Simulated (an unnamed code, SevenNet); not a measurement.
For chalcopyrite CdSnP2, the machine-learned potential SevenNet-0 (trained on PBE and PBE+U data) gives:

```
Item                              Result
------------------------------  --------
equilibrium lattice constant a   6.007 Å
c axis length                   11.654 Å
```

Task: What does HSE06 in the unnamed code (PAW) give for the same quantities?

Result: 
- lattice constant a: 5.934 Å (falls by 1.2 %)
- lattice parameter c: 11.587 Å (decreases by 0.6 %)

Changes are worked out from the printed values.

Unless a cell is named, each level is at its own relaxed cell (SevenNet-0 26.28, HSE06 25.50 Å³/atom).

Caveats: the relaxation could not lower the start's symmetry, so the cell can be a saddle point above a distorted one (SevenNet-0, HSE06). The unnamed code's density-functional and Hartree–Fock values are scalar-relativistic unless marked +SOC, with PAW data made under PBE.

The unnamed code is an electronic-structure program.
